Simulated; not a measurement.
## A relaxation, step by step

CH2F3 (SMILES [F-].FCF) (charge -1), singlet, PBE0-D4/def2-TZVPD. Settings:

```yaml
hamiltonian: {xc: pbe0, dispersion: d4}
relax: {f_tol: 0.005, max_steps: 200}
```

Start (the SMILES describes the start alone):

```csv
atom,x (Å),y (Å),z (Å)
F1,-0.9037,1.1020,-1.8521
F2,-0.0397,-1.5505,0.3485
C3,0.1174,-0.1572,0.3412
F4,1.4810,0.0741,0.5713
H5,-0.2393,0.3135,-0.6538
H6,-0.4159,0.2180,1.2449
```

```
step  energy less the last (meV)  largest force component (eV/Å)
   1                        28.1                           0.751
   2                         6.0                           0.329
   3                         1.3                           0.079
   4                         0.3                           0.137
   5                         0.0                           0.012
   6                         0.0                           0.010
   7                         0.0                           0.000
```

Step 2, positions (Å) and forces (eV/Å):

| atom | x | y | z | Fx | Fy | Fz |
| --- | --- | --- | --- | --- | --- | --- |
| F1 | -0.896 | 1.092 | -1.838 | -0.011 | 0.014 | -0.029 |
| F2 | -0.038 | -1.537 | 0.345 | 0.044 | 0.329 | -0.010 |
| C3 | 0.115 | -0.154 | 0.338 | 0.175 | -0.169 | 0.058 |
| F4 | 1.468 | 0.072 | 0.566 | -0.322 | -0.061 | -0.064 |
| H5 | -0.238 | 0.311 | -0.645 | 0.053 | -0.075 | 0.183 |
| H6 | -0.411 | 0.215 | 1.234 | 0.061 | -0.038 | -0.138 |

Step 3, positions (Å) and forces (eV/Å):

| atom | x | y | z | Fx | Fy | Fz |
| --- | --- | --- | --- | --- | --- | --- |
| F1 | -0.893 | 1.089 | -1.838 | -0.027 | 0.033 | -0.053 |
| F2 | -0.037 | -1.529 | 0.343 | -0.001 | 0.013 | -0.010 |
| C3 | 0.116 | -0.155 | 0.339 | 0.033 | -0.028 | -0.017 |
| F4 | 1.461 | 0.071 | 0.563 | -0.012 | 0.002 | -0.011 |
| H5 | -0.238 | 0.310 | -0.636 | 0.031 | -0.040 | 0.079 |
| H6 | -0.409 | 0.213 | 1.230 | -0.024 | 0.020 | 0.012 |

Step 6, positions (Å) and forces (eV/Å):

| atom | x | y | z | Fx | Fy | Fz |
| --- | --- | --- | --- | --- | --- | --- |
| F1 | -0.907 | 1.104 | -1.850 | 0.000 | 0.000 | 0.000 |
| F2 | -0.035 | -1.530 | 0.347 | -0.002 | -0.003 | -0.004 |
| C3 | 0.120 | -0.159 | 0.341 | -0.001 | 0.000 | 0.010 |
| F4 | 1.462 | 0.068 | 0.568 | 0.003 | 0.003 | -0.003 |
| H5 | -0.228 | 0.301 | -0.631 | 0.001 | -0.001 | 0.000 |
| H6 | -0.412 | 0.217 | 1.225 | -0.001 | 0.002 | -0.003 |

Last step (7):

```xyz
6
angstrom
F -0.9066 1.1036 -1.8499
F -0.0351 -1.5305 0.3471
C 0.1198 -0.1592 0.3416
F 1.4621 0.0682 0.5672
H -0.2283 0.3006 -0.6309
H -0.4120 0.2172 1.2249
```

The run took about 12 s on 4 CPU threads of an Arm Neoverse V1 (shared host).
